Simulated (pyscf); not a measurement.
H₃C–InH–O–SiH₃ (SMILES [CH3][InH][O][SiH3]) + H₂ (SMILES [H][H]) -> H₃C–InH₂ (SMILES [CH3][InH2]) + HO–SiH₃ (SMILES O[SiH3]), a four-centre exchange (singlet surface; In–O, H–H broken, H–In, H–O formed). Single points on ωB97X-D3(BJ)/def2-SVP structures (PySCF, gas phase). Energies in kJ/mol from the separated reactants.

Small-basis levels: PySCF, no dispersion term, spherical d functions. AM1 to PM7: differences of heats of formation from MOPAC. GFN2-xTB: tblite. Cost: rough CPU time at the saddle relative to B3LYP/6-31G*+LANL2DZ, from one job on a shared machine.

| level | barrier | reaction energy | cost |
|---|---|---|---|
| HF/6-31G*+LANL2DZ | 140.3 | +63.4 | 0.1 |
| MP2/6-31G*+LANL2DZ | 128.8 | +116.0 | 0.2 |
| SVWN5/6-31G*+LANL2DZ | 42.7 | +81.6 | 1 |
| BP86/6-31G*+LANL2DZ | 84.7 | +86.1 | 2 |
| PBE/6-31G*+LANL2DZ | 79.8 | +86.6 | 2 |
| B3LYP/LANL2DZ | 81.8 | +93.2 | 1.0 |
| PBE/def2-SVP | 47.2 | +41.7 | 2 |
| B3LYP/def2-SVP | 66.9 | +39.4 | 2 |
| GFN2-xTB | 38.8 | +21.1 | – |
| AM1 | 65.9 | -61.1 | – |
| PM3 | 156.5 | +43.0 | – |
| PM7 | 177.0 | +194.9 | – |
| ωB97M-D3(BJ)/def2-TZVP | 80.5 | +43.3 | – |

Against the last row the barrier runs from -41.7 (GFN2-xTB) to +96.4 kJ/mol (PM7). At SVWN5/6-31G*+LANL2DZ, BP86/6-31G*+LANL2DZ, PBE/6-31G*+LANL2DZ, B3LYP/LANL2DZ, PM7 this geometry lies under one side, so the entry may be no barrier of that level: it is a single point on another level's saddle. ωB97M-D3(BJ)/def2-TZVP has limits of its own. On the product side the descent ends in an adduct with a In–O contact, 56.4 kJ/mol under the separated species and 81.1 kJ/mol under the saddle at ωB97X-D3(BJ)/def2-TZVP. What is counted as broken (In–O) persists as a longer contact in the product adduct; parting that adduct is a step of its own. At the saddle there is also a short H–In contact that neither side keeps. This is the saddle that the search found; another between the same sides may lie lower. In carries the def2 core potential in the def2 rows and the LANL2DZ one in the LANL2DZ rows, without spin-orbit coupling.
